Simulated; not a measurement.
# C2H3F2, SMILES [CH2]C(F)F: a rigid scan of one bond length

With the Python package of the program (0.2.0).

Run as a notebook:

In [1]:
```python
import dft as az
import numpy as np
```

In [2]:
```python
BASIS_SET = "cc-pVDZ"
FUNCTIONAL = "R2SCAN0"
```

In [3]:
```python
geometry_ang = [
    ("C", (-0.4002, 0.7142, -0.0206)),
    ("C", (0.3383, -0.4891, -0.0157)),
    ("F", (0.4574, -0.9331, 1.2424)),
    ("F", (-0.2264, -1.4536, -0.7034)),
    ("H", (-1.0733, 0.9762, -0.9013)),
    ("H", (-0.3932, 1.4563, 0.8031)),
    ("H", (1.3587, -0.3389, -0.4503)),
]
c2h3f2 = az.Crystal.molecule()
for symbol, xyz in geometry_ang:
    c2h3f2 = c2h3f2.atom(symbol, xyz)
```

In [4]:
```python
symbols = [site.symbol for site in c2h3f2.cartesian_sites]
start = np.array([site.position_ang for site in c2h3f2.cartesian_sites])
axis = (start[5] - start[0]) / np.linalg.norm(start[5] - start[0])
moving = [5]
lengths, energies = [0.94, 1.02, 1.11, 1.22, 1.39, 1.66, 2.0, 2.44], []
for length in lengths:
    xyz = start.copy()
    xyz[moving] += (length - np.linalg.norm(start[5] - start[0])) * axis
    point = az.Crystal.molecule()
    for symbol, place in zip(symbols, xyz):
        point = point.atom(symbol, place.tolist())
    calculation = (
        point.calculation()
        .basis(gaussian=BASIS_SET)
        .functional(FUNCTIONAL)
        .spin("collinear", total=1)
    )
    summary = calculation.run().report
    energies.append(summary["free_energy_ev"])
    print(f"r = {length:6.3f} A  E = {energies[-1]:.5f} eV  <S^2> = {abs(summary['mean_field']['state']['spin_squared']):.3f}")
```
```text
r =  0.940 A  E = -7550.07003 eV  <S^2> = 0.756
r =  1.020 A  E = -7550.50404 eV  <S^2> = 0.756
r =  1.110 A  E = -7550.58229 eV  <S^2> = 0.757
r =  1.220 A  E = -7550.32746 eV  <S^2> = 0.758
r =  1.390 A  E = -7549.56867 eV  <S^2> = 0.760
r =  1.660 A  E = -7548.14195 eV  <S^2> = 0.787
r =  2.000 A  E = -7546.76710 eV  <S^2> = 1.187
r =  2.440 A  E = -7546.02574 eV  <S^2> = 1.558
```

In [5]:
```python
print("energy above the lowest point (eV):", [round(e - min(energies), 3) for e in energies])
```
```text
energy above the lowest point (eV): [0.512, 0.078, 0.0, 0.255, 1.014, 2.44, 3.815, 4.557]
```

What to keep in mind:
- Total energies depend on the basis set; only differences at equal settings carry meaning.
- The rest of the molecule is held rigid at a force-field or estimated start geometry, and the basis set is modest; single-reference methods fail as a bond breaks.
- The run takes the species as open-shell (spin multiplicity 2), which needn't be its ground state.
- The expectation value of S² is noticeably off S(S+1) in at least one run, so that state is spin-contaminated.
- Timing: 72 s on 1 thread of Arm Neoverse V1, with other jobs on the host, peak memory 0.27 GiB.
